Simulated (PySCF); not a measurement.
Method used: core-valence-separated Tamm–Dancoff BHandHLYP/aug-pcX-1 (pcseg-1 on H) in PySCF, non-relativistic, gas phase, PBE0-D3(BJ)/def2-SVP geometry. Absolute energies from this functional tend to lie a few eV below measured edges; no shift was applied.

Main lines of an unknown, eV (oscillator strength): C K: 283.3 (0.058), 285.0 (0.071), 285.6 (0.016), 285.7 (0.008), 286.0 (0.014); F K: 686.2 (0.016), 686.3 (0.010), 687.4 (0.017), 687.6 (0.004), 688.1 (0.002). Listed: the first five lines at most of each edge with a tenth or more of its strongest line's intensity; roots within 0.03 eV on the same or equivalent atoms are summed. Only the lowest roots were sought, and the top ones are left out.

Question: Which candidate gives them?
A. `C/C=C(/C)F`
B. `C=CCCF`
C. `C=C(C)CF`
D. `FCC1CC1`

Answer: A. 

- `C/C=C(/C)F`: C K: 283.3 (0.058), 285.0 (0.071), 285.6 (0.016), 285.7 (0.008), 286.0 (0.014); F K: 686.2 (0.016), 686.3 (0.010), 687.4 (0.017), 687.6 (0.004), 688.1 (0.002). First C line listed at 283.3 eV, hole on the alkene CH carbon (1s→π*); first F line listed at 686.2 eV, hole on the vinyl fluorine.
- `FCC1CC1`: C K: 285.9 (0.019), 285.9 (0.018), 286.1 (0.045), 286.6 (0.019), 286.7 (0.024); F K: 685.4 (0.025), 686.4 (0.009), 687.1 (0.003), 687.5 (0.007), 688.1 (0.003). First C line listed at 285.9 eV, hole on the three-membered-ring carbon; first F line listed at 685.4 eV, hole on the alkyl fluorine.
- `C=C(C)CF`: C K: 282.7 (0.057), 283.0 (0.065), 285.6 (0.009), 285.7 (0.009), 285.7 (0.010); F K: 685.5 (0.025), 686.7 (0.008), 687.5 (0.004), 687.7 (0.009). First C line listed at 282.7 eV, hole on the terminal =CH2 carbon (1s→π*); first F line listed at 685.5 eV, hole on the alkyl fluorine.
- `C=CCCF`: C K: 282.6 (0.053), 282.7 (0.069), 285.7 (0.009), 285.7 (0.009), 286.0 (0.016); F K: 685.4 (0.025), 686.5 (0.009), 687.2 (0.003), 687.4 (0.004). First C line listed at 282.6 eV, hole on the terminal =CH2 carbon (1s→π*); first F line listed at 685.4 eV, hole on the alkyl fluorine.

One conformer each; other structures than these candidates weren't tested.

Timing: 4 timed runs behind this (inputs of 12 atoms) needed 10 to 34 s of wall time each, on one thread of Arm Neoverse V2 (where recorded). Some hosts were shared, so the times are rough.
